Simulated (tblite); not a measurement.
Torsional barriers computed with GFN2-xTB (tblite), climbing-image nudged elastic band, gas phase; electronic energies of the top image counted from the start geometry. The bands met a force threshold of 0.05 eV/Å; their tops weren't refined or checked by frequencies and can lie a kcal/mol or more above the method's true saddle points. Atom numbers follow the mapped SMILES.

**Question.** Rank the forward barriers of these bands, lowest first.
A. `[CH3:1][S:2][CH2:3][CH:4]1[CH2:5][CH2:6]1`: S2–C3–C4–C6 from 98° to -141°
B. `[CH3:1][CH:2]([CH3:3])[C@H:4]1[CH2:5][S:6]1`: C1–C2–C4–S6 from 159° to -80°
C. `[SH:1][CH2:2][CH:3]1[CH2:4][CH2:5][CH2:6]1`: S1–C2–C3–C4 from -75° to 43°

**Answer.** A (2.0 kcal/mol), B (2.9 kcal/mol), C (4.1 kcal/mol).

```
        SMILES                                  ends of the turned bond  barrier (kcal/mol)  end above start (kcal/mol)  dihedral at top (°)  bond at start (Å)  bond at top (Å)  Eyring rate at 298 K (s⁻¹)
      CSCC1CC1  sp3 carbon bound to sulfur / three-membered-ring carbon                 2.0                         0.3                  158              1.503            1.511                   2 × 10^11
CC(C)[C@H]1CS1               sp3 CH carbon / sp3 carbon bound to sulfur                 2.9                         1.4                 -141              1.511            1.525                   4 × 10^10
      SCC1CCC1   sp3 carbon bound to sulfur / four-membered-ring carbon                 4.1                         1.0                  -16              1.513            1.530                    6 × 10^9
```

Rates take the electronic barrier for the free energy of activation. GFN2-xTB barriers can miss by several kcal/mol, and conformer orders can be wrong, so the ranking may change at better levels.

Run times: 3 timed runs behind this (inputs of 16 atoms) took 2.1 to 3 s of wall time each, on one thread of Arm Neoverse V1 or Intel Xeon Platinum 8581C. The hosts were shared with other jobs, which can slow a run.
